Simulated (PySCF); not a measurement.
PySCF input for hydrogen isocyanide (CHN), SMILES [C-]#[NH+], PBE/def2-TZVPD. Geometry optimised at B3LYP-D3(BJ)/def2-TZVPD.

```python
import numpy as np
from pyscf import gto, scf, dft, lo
from pyscf.data import radii
from pyscf.prop.polarizability import rks as pol

mol = gto.M(
    atom='''
    C     0.00000000    0.00000000    0.73650414
    N     0.00000000    0.00000000   -0.42765133
    H     0.00000000    0.00000000   -1.42546557
    ''',
    basis='def2-TZVPD',
    charge=0,
    spin=0,
    symmetry=True,
    symmetry_subgroup='C2v',
    max_memory=1600,
    verbose=4,
)
mf = dft.RKS(mol, xc='pbe').density_fit(auxbasis='def2-universal-jkfit')
mf.grids.level = 3
mf.conv_tol = 1e-10
mf.max_cycle = 100
mf.kernel()
mf.analyze()

dm = mf.make_rdm1()
dma, dmb = (dm[0], dm[1]) if dm.ndim == 3 else (dm / 2, dm / 2)
S, Zs, sl = mol.intor('int1e_ovlp'), mol.atom_charges(), mol.aoslice_by_atom()[:, 2:]
def atom_sum(d, blocks=sl):
    return np.array([d[p0:p1].sum() for p0, p1 in blocks])
pop = {'Mulliken': (atom_sum(np.diag(dma @ S)), atom_sum(np.diag(dmb @ S)))}
for name, c in (('lowdin', lo.orth_ao(mol, 'lowdin', pre_orth_ao=None)), ('meta_lowdin', lo.orth_ao(mol, 'meta_lowdin'))):
    c = S @ c
    pop[name] = (atom_sum(np.diag(c.T @ dma @ c)), atom_sum(np.diag(c.T @ dmb @ c)))
orbo = mf.mo_coeff[:, mf.mo_occ > 0]
c = S @ lo.vec_lowdin(lo.iao.iao(mol, orbo), S)
ref = lo.iao.reference_mol(mol).aoslice_by_atom()[:, 2:]
pop['IAO'] = (atom_sum(np.diag(c.T @ dma @ c), ref), atom_sum(np.diag(c.T @ dmb @ c), ref))
for name, (a, b) in pop.items():
    print(name, 'charges', (Zs - a - b).round(4), 'spin', (a - b).round(4))
PS, RS = (dma + dmb) @ S, (dma - dmb) @ S
mayer = np.array([[(PS[a:b, c:d] * PS[c:d, a:b].T + RS[a:b, c:d] * RS[c:d, a:b].T).sum() for c, d in sl] for a, b in sl])
c = S @ lo.orth_ao(mol, 'lowdin', pre_orth_ao=None)
wa, wb = c.T @ dma @ c, c.T @ dmb @ c
wiberg = np.array([[2 * (wa[a:b, e:f]**2 + wb[a:b, e:f]**2).sum() for e, f in sl] for a, b in sl])
for i in range(mol.natm):
    for j in range(i):
        if max(mayer[i, j], wiberg[i, j]) > 0.1:
            print(f'bond order {mol.atom_symbol(j)}{j + 1}-{mol.atom_symbol(i)}{i + 1}: Mayer {mayer[i, j]:.3f}, Wiberg (Lowdin) {wiberg[i, j]:.3f}')
# multipoles about the centre of nuclear charge
Zn = np.array([gto.charge(mol.atom_pure_symbol(i)) for i in range(mol.natm)])
O = Zn @ mol.atom_coords() / Zn.sum()
R = mol.atom_coords() - O
with mol.with_common_orig(O):
    r, rr = mol.intor('int1e_r'), mol.intor('int1e_rr').reshape(3, 3, mol.nao, mol.nao)
dip = (Zs @ R - np.einsum('xij,ij->x', r, dma + dmb)) * 2.541746473
q2 = np.einsum('a,ax,ay->xy', Zs, R, R) - np.einsum('xyij,ij->xy', rr, dma + dmb)
quad = (1.5 * q2 - 0.5 * np.trace(q2) * np.eye(3)) * 1.3450342
print('dipole / D', dip.round(4), 'traceless quadrupole (Buckingham) / D A', quad.round(4))
# charges fitted to the electrostatic potential on shells of 1.4 to 2.0 van der Waals radii
rv = radii.VDW[Zn]
leb = dft.LebedevGrid.MakeAngularGrid(50)[:, :3]
pts = np.vstack([p for s in (1.4, 1.6, 1.8, 2.0) for i in range(mol.natm) for p in [mol.atom_coord(i) + s * rv[i] * leb]
                 for p in [p[(np.linalg.norm(p[:, None] - mol.atom_coords(), axis=2) >= s * rv - 1e-6).all(1)]]])
A = 1 / np.linalg.norm(pts[:, None] - mol.atom_coords(), axis=2)
V = A @ Zs - np.hstack([np.einsum('gij,ij->g', mol.intor('int1e_grids', grids=p), dma + dmb) for p in np.array_split(pts, 40)])
n = mol.natm
esp = np.linalg.solve(np.block([[A.T @ A, np.ones((n, 1))], [np.ones((1, n)), np.zeros((1, 1))]]), np.r_[A.T @ V, mol.charge])[:n]
print('ESP charges', esp.round(4))
p = pol.Polarizability(mf)
p.max_cycle_cphf = 60
try:
    alpha = p.polarizability()
except RuntimeError as err:
    print('polarisability failed:', err)
```

Program output:

```
PySCF version 2.14.0

[INPUT] verbose = 4
[INPUT] num. atoms = 3
[INPUT] num. electrons = 14
[INPUT] charge = 0
[INPUT] spin (= nelec alpha-beta = 2S) = 0
[INPUT] symmetry True subgroup C2v
[INPUT] Mole.unit = angstrom
[INPUT] Symbol           X                Y                Z      unit          X                Y                Z       unit  Magmom
[INPUT]  1 C      0.000000000000   0.000000000000   0.736504140000 AA    0.000000000000   0.000000000000   1.391791114208 Bohr   0.0
[INPUT]  2 N      0.000000000000   0.000000000000  -0.427651330000 AA    0.000000000000   0.000000000000  -0.808143890506 Bohr   0.0
[INPUT]  3 H      0.000000000000   0.000000000000  -1.425465570000 AA    0.000000000000   0.000000000000  -2.693739527297 Bohr   0.0

nuclear repulsion = 24.2724253881817
point group symmetry = Coov, use subgroup C2v
symmetry origin: [ 0.00000000e+00  0.00000000e+00 -5.39921755e-09]
symmetry axis x: [1. 0. 0.]
symmetry axis y: [0. 1. 0.]
symmetry axis z: [0. 0. 1.]
num. orbitals of irrep A1 = 39
num. orbitals of irrep A2 = 8
num. orbitals of irrep B1 = 18
num. orbitals of irrep B2 = 18
number of shells = 31
number of NR pGTOs = 115
number of NR cGTOs = 83
basis = def2-TZVPD
ecp = {}


[settings echo left out]
init E= -93.4631765692415
HOMO (A1) = -0.329583779327123  LUMO (B2) = -0.0587087681641037  gap/eV = 7.37088
cycle= 1 E= -93.3027828539022  delta_E= 0.16  |g|= 0.291  |ddm|= 1.39
HOMO (A1) = -0.221322459837523  LUMO (A1) = -0.0129929633644963  gap/eV = 5.66893
cycle= 2 E= -93.2932652911187  delta_E= 0.00952  |g|= 0.335  |ddm|= 0.424
HOMO (A1) = -0.286621111597128  LUMO (B2) = -0.0366240326822734  gap/eV = 6.80277
cycle= 3 E= -93.3208103496073  delta_E= -0.0275  |g|= 0.106  |ddm|= 0.268
HOMO (A1) = -0.277834429086312  LUMO (B2) = -0.0338381414324926  gap/eV = 6.63948
cycle= 4 E= -93.322674965357  delta_E= -0.00186  |g|= 0.0519  |ddm|= 0.0686
HOMO (A1) = -0.278007474243552  LUMO (B2) = -0.0314242412595682  gap/eV = 6.70987
cycle= 5 E= -93.3232509769608  delta_E= -0.000576  |g|= 0.00313  |ddm|= 0.0234
HOMO (A1) = -0.278161267544718  LUMO (B2) = -0.0316664703831927  gap/eV = 6.70747
cycle= 6 E= -93.3232532682004  delta_E= -2.29e-06  |g|= 0.000255  |ddm|= 0.00178
HOMO (A1) = -0.278100186713978  LUMO (B2) = -0.0316458045938462  gap/eV = 6.70637
cycle= 7 E= -93.3232532850207  delta_E= -1.68e-08  |g|= 3.58e-05  |ddm|= 0.000263
HOMO (A1) = -0.278105224278853  LUMO (B2) = -0.03164649110451  gap/eV = 6.70648
cycle= 8 E= -93.3232532853442  delta_E= -3.23e-10  |g|= 2.59e-06  |ddm|= 2.64e-05
HOMO (A1) = -0.278105085328633  LUMO (B2) = -0.0316465141375363  gap/eV = 6.70648
cycle= 9 E= -93.3232532853461  delta_E= -1.99e-12  |g|= 1.15e-07  |ddm|= 2.71e-06
HOMO (A1) = -0.278105113092543  LUMO (B2) = -0.0316465195195994  gap/eV = 6.70648
Extra cycle  E= -93.3232532853463  delta_E= -1.71e-13  |g|= 2.16e-07  |ddm|= 2.19e-07
converged SCF energy = -93.3232532853463
**** SCF Summaries ****
Total Energy =                         -93.323253285346311
Nuclear Repulsion Energy =              24.272425388181709
One-electron Energy =                 -173.383131588397106
Two-electron Energy =                   55.787452914869085
Two-electron Coulomb Energy =           68.274802150920607
DFT Exchange-Correlation Energy =      -12.487349236051523
HOMO-LUMO gap [eV] =                     6.706479927659669
Wave-function symmetry = A1
occupancy for each irrep:     A1   A2   B1   B2
                               5    0    1    1
**** MO energy ****
MO #1 (A1 #1), energy= -14.0294032211397 occ= 2
MO #2 (A1 #2), energy= -9.93721239387612 occ= 2
MO #3 (A1 #3), energy= -0.876077037629294 occ= 2
MO #4 (A1 #4), energy= -0.616714714938858 occ= 2
MO #5 (B1 #1), energy= -0.348553424821676 occ= 2
MO #6 (B2 #1), energy= -0.348553424821676 occ= 2
MO #7 (A1 #5), energy= -0.278105113092543 occ= 2
MO #8 (B1 #2), energy= -0.0316465195195986 occ= 0
MO #9 (B2 #2), energy= -0.0316465195195994 occ= 0
MO #10 (A1 #6), energy= -0.0100207042708007 occ= 0
MO #11 (A1 #7), energy= 0.038248225400654 occ= 0
MO #12 (A1 #8), energy= 0.097813447722654 occ= 0
MO #13 (B1 #3), energy= 0.10913110824979 occ= 0
MO #14 (B2 #3), energy= 0.10913110824979 occ= 0
MO #15 (A2 #1), energy= 0.190730799819991 occ= 0
MO #16 (A1 #9), energy= 0.190730816281973 occ= 0
MO #17 (A1 #10), energy= 0.199501532378607 occ= 0
MO #18 (B1 #4), energy= 0.22654563510185 occ= 0
MO #19 (B2 #4), energy= 0.226545635101851 occ= 0
MO #20 (A1 #11), energy= 0.241313465757035 occ= 0
MO #21 (B1 #5), energy= 0.25447980699375 occ= 0
MO #22 (B2 #5), energy= 0.25447980699375 occ= 0
MO #23 (A1 #12), energy= 0.289124818424842 occ= 0
MO #24 (A2 #2), energy= 0.35981372349864 occ= 0
MO #25 (A1 #13), energy= 0.359813767018264 occ= 0
MO #26 (A1 #14), energy= 0.37020767171562 occ= 0
MO #27 (A1 #15), energy= 0.42620853086251 occ= 0
MO #28 (B1 #6), energy= 0.502955334859788 occ= 0
MO #29 (B2 #6), energy= 0.502955334859791 occ= 0
MO #30 (A1 #16), energy= 0.633762077501864 occ= 0
MO #31 (B1 #7), energy= 0.660576135193599 occ= 0
MO #32 (B2 #7), energy= 0.660576135193602 occ= 0
MO #33 (A1 #17), energy= 0.744787350277118 occ= 0
MO #34 (A2 #3), energy= 0.800480070773084 occ= 0
MO #35 (A1 #18), energy= 0.800480145538407 occ= 0
MO #36 (A1 #19), energy= 0.813531756798005 occ= 0
MO #37 (A1 #20), energy= 0.92954658874952 occ= 0
MO #38 (B1 #8), energy= 0.955957563642866 occ= 0
MO #39 (B2 #8), energy= 0.955957563642871 occ= 0
MO #40 (A1 #21), energy= 1.2689600104819 occ= 0
MO #41 (A1 #22), energy= 1.27221410095913 occ= 0
MO #42 (A2 #4), energy= 1.27221423290039 occ= 0
MO #43 (B1 #9), energy= 1.32184809978231 occ= 0
MO #44 (B2 #9), energy= 1.32184809978231 occ= 0
MO #45 (A1 #23), energy= 1.42716034756548 occ= 0
MO #46 (B1 #10), energy= 1.57001200832696 occ= 0
MO #47 (B2 #10), energy= 1.57001200832695 occ= 0
MO #48 (A1 #24), energy= 1.65359628821993 occ= 0
MO #49 (A1 #25), energy= 1.91706498893555 occ= 0
MO #50 (B1 #11), energy= 2.15044210823298 occ= 0
MO #51 (B2 #11), energy= 2.15044210823298 occ= 0
MO #52 (B1 #12), energy= 2.27705826138838 occ= 0
MO #53 (B2 #12), energy= 2.27705826138838 occ= 0
MO #54 (A1 #26), energy= 2.32003200738421 occ= 0
MO #55 (B1 #13), energy= 2.59400296974812 occ= 0
MO #56 (B2 #13), energy= 2.59400296974812 occ= 0
MO #57 (A2 #5), energy= 2.69170963338971 occ= 0
MO #58 (A1 #27), energy= 2.69170991237919 occ= 0
MO #59 (A1 #28), energy= 2.76598754160088 occ= 0
MO #60 (A1 #29), energy= 2.97855958234104 occ= 0
MO #61 (A2 #6), energy= 3.0167990830773 occ= 0
MO #62 (A1 #30), energy= 3.01679945016262 occ= 0
MO #63 (B1 #14), energy= 3.03716358773114 occ= 0
MO #64 (B2 #14), energy= 3.03716358773114 occ= 0
MO #65 (A1 #31), energy= 3.35569613297253 occ= 0
MO #66 (B1 #15), energy= 3.5545620842096 occ= 0
MO #67 (B2 #15), energy= 3.55456208420957 occ= 0
MO #68 (B1 #16), energy= 3.8051821179273 occ= 0
MO #69 (B2 #16), energy= 3.8051821179273 occ= 0
MO #70 (A1 #32), energy= 3.89939751665976 occ= 0
MO #71 (A1 #33), energy= 4.31996468705343 occ= 0
MO #72 (A2 #7), energy= 4.31996485940039 occ= 0
MO #73 (A1 #34), energy= 4.36370466869604 occ= 0
MO #74 (A2 #8), energy= 4.52828535137473 occ= 0
MO #75 (A1 #35), energy= 4.52828825102294 occ= 0
MO #76 (B1 #17), energy= 4.67390945590793 occ= 0
MO #77 (B2 #17), energy= 4.67390945590793 occ= 0
MO #78 (B1 #18), energy= 5.34831583382261 occ= 0
MO #79 (B2 #18), energy= 5.34831583382261 occ= 0
MO #80 (A1 #36), energy= 5.44485818034561 occ= 0
MO #81 (A1 #37), energy= 6.31996161703595 occ= 0
MO #82 (A1 #38), energy= 21.9308836398588 occ= 0
MO #83 (A1 #39), energy= 32.0257295141926 occ= 0
 ** Mulliken pop on meta-lowdin orthogonal AOs  **
 ** Mulliken pop  **
pop of  0 C 1s            1.99985
pop of  0 C 2s            1.57802
pop of  0 C 3s            0.01973
pop of  0 C 4s            0.00117
pop of  0 C 5s            0.00023
pop of  0 C 6s            0.00006
pop of  0 C 2px           0.63709
pop of  0 C 2py           0.63709
pop of  0 C 2pz           1.18224
pop of  0 C 3px           0.00090
pop of  0 C 3py           0.00090
pop of  0 C 3pz           0.00640
pop of  0 C 4px           0.00055
pop of  0 C 4py           0.00055
pop of  0 C 4pz           0.00476
pop of  0 C 3dxy          0.00000
pop of  0 C 3dyz          0.00319
pop of  0 C 3dz^2         0.00822
pop of  0 C 3dxz          0.00319
pop of  0 C 3dx2-y2       0.00000
pop of  0 C 4dxy          0.00000
pop of  0 C 4dyz          0.00001
pop of  0 C 4dz^2         0.00059
pop of  0 C 4dxz          0.00001
pop of  0 C 4dx2-y2       0.00000
pop of  0 C 5dxy          0.00000
pop of  0 C 5dyz          0.00018
pop of  0 C 5dz^2         0.00063
pop of  0 C 5dxz          0.00018
pop of  0 C 5dx2-y2       0.00000
pop of  0 C 4f-3          0.00000
pop of  0 C 4f-2          0.00000
pop of  0 C 4f-1          0.00001
pop of  0 C 4f+0          0.00068
pop of  0 C 4f+1          0.00001
pop of  0 C 4f+2          0.00000
pop of  0 C 4f+3          0.00000
pop of  1 N 1s            1.99989
pop of  1 N 2s            1.19904
pop of  1 N 3s            0.00830
pop of  1 N 4s            0.00216
pop of  1 N 5s            0.00089
pop of  1 N 6s            0.00013
pop of  1 N 2px           1.35444
pop of  1 N 2py           1.35444
pop of  1 N 2pz           1.25777
pop of  1 N 3px           0.00018
pop of  1 N 3py           0.00018
pop of  1 N 3pz           0.00508
pop of  1 N 4px           0.00001
pop of  1 N 4py           0.00001
pop of  1 N 4pz           0.00104
pop of  1 N 3dxy          0.00000
pop of  1 N 3dyz          0.00020
pop of  1 N 3dz^2         0.00680
pop of  1 N 3dxz          0.00020
pop of  1 N 3dx2-y2       0.00000
pop of  1 N 4dxy          0.00000
pop of  1 N 4dyz          0.00062
pop of  1 N 4dz^2         0.00054
pop of  1 N 4dxz          0.00062
pop of  1 N 4dx2-y2       0.00000
pop of  1 N 5dxy          0.00000
pop of  1 N 5dyz          0.00103
pop of  1 N 5dz^2         0.00064
pop of  1 N 5dxz          0.00103
pop of  1 N 5dx2-y2       0.00000
pop of  1 N 4f-3          0.00000
pop of  1 N 4f-2          0.00000
pop of  1 N 4f-1          0.00083
pop of  1 N 4f+0          0.00338
pop of  1 N 4f+1          0.00083
pop of  1 N 4f+2          0.00000
pop of  1 N 4f+3          0.00000
pop of  2 H 1s            0.69409
pop of  2 H 2s            0.00885
pop of  2 H 3s            0.00577
pop of  2 H 2px           0.00077
pop of  2 H 2py           0.00077
pop of  2 H 2pz           0.00085
pop of  2 H 3px           0.00000
pop of  2 H 3py           0.00000
pop of  2 H 3pz           0.00221
 [note: PySCF takes these on meta-Lowdin orbitals]
 ** Mulliken atomic charges  **
charge of    0C =     -0.08641
charge of    1N =     -0.20027
charge of    2H =      0.28668
Dipole moment(X, Y, Z, Debye):  0.00000,  0.00000, -3.12477
Mulliken charges [-0.321   0.0956  0.2255] spin [0. 0. 0.]
lowdin charges [-0.1026  0.0381  0.0645] spin [0. 0. 0.]
meta_lowdin charges [-0.0864 -0.2003  0.2867] spin [0. 0. 0.]
IAO charges [-0.0513 -0.2709  0.3223] spin [0. 0. 0.]
bond order C1-N2: Mayer 2.544, Wiberg (Lowdin) 3.478
bond order C1-H3: Mayer 0.044, Wiberg (Lowdin) 0.307
bond order N2-H3: Mayer 0.937, Wiberg (Lowdin) 1.058
dipole / D [ 0.      0.     -3.1248] traceless quadrupole (Buckingham) / D A [[-0.7542  0.      0.    ]
 [ 0.     -0.7542  0.    ]
 [ 0.      0.      1.5083]]
ESP charges [-0.2869 -0.0166  0.3035]
Isotropic polarizability 18.7450540249
Polarizability anisotropy 8.31821007951
```

The calculation finished and met its thresholds.
